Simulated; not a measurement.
Method: B3LYP/cc-pVTZ // B3LYP-D3(BJ)/def2-TZVP.

Input:
```yaml
crystal:
  periodic: [false, false, false]
  atoms:
    - { symbol: C, position_ang: [1.627487, 0.23586, 0.320007] }
    - { symbol: C, position_ang: [0.349565, 0.050655, 0.068725] }
    - { symbol: C, position_ang: [-0.830238, -0.804058, 0.188781] }
    - { symbol: C, position_ang: [-0.886617, 0.555248, -0.526358] }
    - { symbol: H, position_ang: [2.208689, -0.503554, 0.858238] }
    - { symbol: H, position_ang: [2.140735, 1.133882, -0.00303] }
    - { symbol: H, position_ang: [-0.892177, -1.697706, -0.42176] }
    - { symbol: H, position_ang: [-1.319277, -0.887071, 1.152709] }
    - { symbol: H, position_ang: [-1.412541, 1.363728, -0.031416] }
    - { symbol: H, position_ang: [-0.985623, 0.553016, -1.605895] }
basis:
  gaussian: { orbitals: cc-pVTZ }
hamiltonian:
  xc: b3lyp
```

Output:

```
Functional definition: B3LYP
1016 factors; their error is unknown
mean field evaluation 1: about -4236.8007 eV, gradient 6.0e1 eV
mean field evaluation 2: about -4232.5363 eV, gradient 7.2e1 eV
mean field evaluation 4: about -4245.5481 eV, gradient 5.9e0 eV
mean field evaluation 8: about -4245.6159 eV, gradient 3.3e-1 eV
mean field -4245.61607516 eV, -156.0235129802 hartree, gradient 4.1e-5 eV, S^2 0.000000; 0 other end points of the search recorded, 0 dependent functions left out
reference -4245.61631082 eV, -156.0235216407 hartree; 15, 15 occupied and 189, 189 virtual orbitals, 1016 factors
Total energy: -4245.61631082 eV, -156.0235216407 hartree
```
